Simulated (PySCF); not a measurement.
C₂H₅S (SMILES CC[S]), doublet, geometry from GFN2-xTB. Base run: MP2/def2-SV(P) in PySCF.

The PySCF input:
```python
from pyscf import gto, scf, mp

mol = gto.M(
    atom='''
C     1.482554    0.659323   -0.016558
C    -0.031544    0.783952    0.002485
S    -0.844717   -0.823715    0.008237
H    -0.371046    1.312006    0.895435
H    -0.392973    1.316748   -0.878969
H     1.933955    1.649482   -0.019490
H     1.830643    0.118414    0.860426
H     1.808830    0.123132   -0.904755
''',
    basis='def2-sv(p)',
    charge=0,
    spin=1,
    verbose=4,
)

mf = scf.UHF(mol)
mf.kernel()

pt = mp.MP2(mf)
pt.kernel()
print('E(MP2) = %.10f' % pt.e_tot)
```

Variants of this job, named by their change:

```
change                         ΔE vs base (kcal/mol)  SCF-reference <S^2>  SCF cycles  SCF-reference dipole (D)        outcome
-----------------------------  ---------------------  -------------------  ----------  ------------------------  -------------
base                                           0.000                0.759          12                      1.64      converged
charge = 1; multiplicity = 3                   199.3                2.018          14                         -      converged
charge = 0; multiplicity = 4                   139.5                3.758          17                      0.26      converged
charge = 1; multiplicity = 1                       ?                0.000          10                         -      converged
charge = -1; multiplicity = 1                 -16.19                0.000          10                         -      converged
charge = 2; multiplicity = 2                       -                    -          50                         -  not converged
charge = 0; multiplicity = 6                   369.8                8.761          20                      5.88      converged
```

### Question
What belongs in the gaps?

### Answer

- charge = 1; multiplicity = 1, ΔE vs base (kcal/mol): 240.7

Open shells are given as the SCF converged; they aren't shown to be the lowest states, and a large step between rows can be another state.

All states are at the same geometry, so the differences are vertical. Another spin state of an ion may lie lower. Anions depend strongly on diffuse functions, and one that lies above the neutral species isn't bound at this level. A row whose <S^2> is well above S(S+1) is a mixture of spin states.
